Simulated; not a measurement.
Input: A basis named .json is the Basis Set Exchange file of that set.

Input:
```yaml
crystal:
  periodic: [false, false, false]
  atoms:
    - {symbol: P, position_ang: [0.00516854, -0.00153424, 0.11648047]}
    - {symbol: H, position_ang: [-0.05009241, 1.03292111, -0.85964720]}
    - {symbol: H, position_ang: [-0.02743573, -1.00990756, -0.88755990]}
basis:
  gaussian:
    orbitals: def2-QZVPP.json
hamiltonian:
  xc: {name: PBE0}
magnetization: {spin_polarized: true, initial_magnetization: 1}
```

What final total energy does it print?

-342.39226 Eh (PBE0/def2-QZVPP). The basis has 130 functions.
